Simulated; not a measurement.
The input, for the program:

```yaml
crystal:
  periodic: [false, false, false]
  atoms:
    - {symbol: Si, position_ang: [0.000000, -0.124097, 0.786103]}
    - {symbol: C, position_ang: [0.000000, 0.113647, -1.946878]}
    - {symbol: H, position_ang: [0.000000, 2.103648, 1.294987]}
basis:
  gaussian: {orbitals: 6-31G}
magnetization: {spin_polarized: true, initial_magnetization: 3}
correlation: {method: ccsdt_q_b, electrons: valence}
scf: {lower_state_search: off}
```

```sh
$ dft run in.yaml --threads 1 --pin off --events-out ev --progress --plain --max-ram 2393MiB
```

Output:

```
these checks for a lower state are left out or cut short: stability, starts, cluster_reference, orbital_swaps, neighbouring_geometries, increment
512 factors; integrals over basis functions are off by at most 8.1e-8 eV
mean field evaluation 1: about -8897.0181 eV, gradient 8.1e0 eV
mean field evaluation 2: about -8897.0191 eV, gradient 8.1e0 eV
mean field evaluation 4: about -8898.1511 eV, gradient 2.1e0 eV
mean field evaluation 8: about -8898.6686 eV, gradient 4.6e-1 eV
mean field evaluation 16: about -8898.8154 eV, gradient 2.1e-1 eV
mean field -8898.81828826 eV, -327.0255402580 hartree, gradient 1.7e-6 eV, S^2 4.204313; 0 other end points of the search recorded, 0 dependent functions left out
6 core orbitals not correlated: weight in the atoms' cores, before any rotation towards them, 1.000 or more for the frozen orbitals, at most 0.000 for the correlated occupied ones
reference -8898.81828826 eV, -327.0255402580 hartree; 6, 3 occupied and 12, 15 virtual orbitals, 512 factors
second order -1.59575713 eV of doubles, -0.00000000 eV of singles
cycle   1  -2.09840651 eV  change   -5.0e-1 eV  update   9.7e-2
cycle   2  -2.56597966 eV  change   -4.7e-1 eV  update   7.0e-2
cycle   3  -2.76618040 eV  change   -2.0e-1 eV  update   5.4e-2
cycle   4  -3.05687351 eV  change   -2.9e-1 eV  update   4.2e-2
cycle   5  -3.14063765 eV  change   -8.4e-2 eV  update   2.6e-2
...
cycle  27  -3.28103748 eV  change   -1.2e-5 eV  update   1.0e-5
cycle  28  -3.28104783 eV  change   -1.0e-5 eV  update   7.6e-6
cycle  29  -3.28105974 eV  change   -1.2e-5 eV  update   5.0e-6
cycle  30  -3.28106873 eV  change   -9.0e-6 eV  update   3.5e-6
cycle  31  -3.28107323 eV  change   -4.5e-6 eV  update   2.5e-6
cycle  32  -3.28107579 eV  change   -2.6e-6 eV  update   1.7e-6
cycle  33  -3.28107670 eV  change   -9.1e-7 eV  update   1.2e-6
cycle  34  -3.28107742 eV  change   -7.2e-7 eV  update   8.4e-7
cycle  35  -3.28107827 eV  change   -8.5e-7 eV  update   5.5e-7
cycle  36  -3.28107877 eV  change   -4.9e-7 eV  update   3.5e-7
perturbative correction -0.02031407 eV, -0.0007465283 hartree
Total energy: -8902.11968110 eV, -327.1468642070 hartree
Checks for a lower state left out: stability, starts, cluster_reference, orbital_swaps, neighbouring_geometries, increment
```

Ran on 1 thread of Arm Neoverse V1, shared host: 2.9 s wall, 0.15 GiB peak host memory.
